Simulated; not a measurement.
Reaction: CH3Cl (SMILES CCl) → CH2Cl (SMILES Cl[CH2], doublet) + H (doublet) (the C-H bond breaks)
Each species at its own B3LYP-D3(BJ)/def2-TZVP minimum.

Total energies in hartree. Radicals and triplets start from unrestricted determinants; spin-orbit coupling is neglected. Cores are frozen in correlated methods. No relativity. Where a partner has so few electrons that a lower coupled-cluster level is exact, that level stands in.

| species | HF/cc-pV(T+d)Z | CCSD(T)/cc-pV(T+d)Z | HF/cc-pV(Q+d)Z | CCSD(T)/cc-pV(Q+d)Z | CCSDT(Q)/cc-pV(T+d)Z |
|---|---|---|---|---|---|
| 1: CH3Cl (chloromethane, SMILES CCl) | -499.14866 | -499.56846 | -499.15509 | -499.60467 | -499.56981 |
| 2: CH2Cl (SMILES [CH2]Cl, doublet) | -498.51663 | -498.90011 | -498.52303 | -498.93482 | -498.90168 |
| 3: H (doublet) | -0.49981 | -0.49981 | -0.49995 | -0.49995 | -0.49981 |

Question: Work out the bond dissociation energy (0 K, harmonic B3LYP-D3(BJ) zero-point energies) in kJ/mol: take Hartree-Fock from cc-pV(Q+d)Z, extrapolate the CCSD(T) correlation energy as X^-3 (X = 3, 4), and add CCSDT(Q) - CCSD(T) in cc-pV(T+d)Z. The further terms named in the bracket sum to -0.01497 hartree. 1 hartree = 2625.5 kJ/mol.

Answer: 
Species 1: correlation (64·(-0.44958) - 27·(-0.41980))/37 = -0.47131; step -0.00135; E1 = -499.15509 + (-0.47131) + (-0.00135) = -499.62775
Species 2: correlation (64·(-0.41179) - 27·(-0.38348))/37 = -0.43245; step -0.00157; E2 = -498.52303 + (-0.43245) + (-0.00157) = -498.95705
Species 3: correlation (64·(0.00000) - 27·(0.00000))/37 = 0.00000; step +0.00000; E3 = -0.49995 + (0.00000) + (+0.00000) = -0.49995
-1·E1 +1·E2 +1·E3 -0.01497 = 0.15578 hartree = 409.0 kJ/mol.
